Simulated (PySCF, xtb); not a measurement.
acetic acid (C₂H₄O₂), SMILES CC(=O)O.

GFN2-xTB in xtb at its own geometry gives an orbital gap of 5.21 eV and a dipole moment of 2.03 D.

Geometry optimised at PBE0-D3(BJ)/def2-SVP. One conformer was computed; it need not be the lowest.

**Question.** What does HF/def2-TZVPD run with PySCF give? (The exact figures need the calculation; the answer reports its results.)

**Answer.** gap 13.97 eV (levels -12.43 and 1.53 eV), dipole 2.00 D.
